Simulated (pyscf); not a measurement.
# Routes from `[SiH2]=[AsH]` + `[OH2]`

Candidate steps break at most two bonds and form at most two. Each was searched with GFN2-xTB (tblite) first. Single points on ωB97X-D3(BJ)/def2-SVP structures (PySCF, gas phase). Energies: ωB97M-D3(BJ)/def2-TZVP, kcal/mol, from the separated reactants, singlet surface; ΔG‡ with ideal gas, 1 atm, RRHO with modes under 100 cm⁻¹ raised to 100, one conformer, R ln 2 for chiral ones without a mode under 150 cm⁻¹.

```
products                                                     type   ΔE‡     ΔE  ΔG‡ 298 K  ΔG‡ 900 K  ν‡ (cm⁻¹)
---------------  ------------------------------------------------  ----  -----  ---------  ---------  ---------
HO–SiH₂–AsH₂     addition across a multiple bond or ene-type step  -6.3  -51.5        2.6       24.1      1148i
HO–SiH=AsH + H₂                              four-centre exchange  17.7  -18.3       26.6       47.8      1539i
```

Row 1: On the reactant side the descent ends in an adduct with a O–Si contact, 10.3 kcal/mol under the separated species and 4.0 kcal/mol under the saddle at ωB97X-D3(BJ)/def2-TZVP. Row 2: On the reactant side the descent ends in an adduct with a O–Si contact, 10.3 kcal/mol under the separated species and 29.0 kcal/mol under the saddle at ωB97X-D3(BJ)/def2-TZVP. 

Candidates for which no direct saddle was found, with how the search ended (this doesn't prove that none exists):
- HO–AsH–SiH₃: saddle search did not converge

Plain bond fissions and candidates not yet searched are not listed, and one of them may be faster. Each barrier is that of the saddle found; lower ones may exist. Elements up to Kr have no core potential and no relativistic terms here.
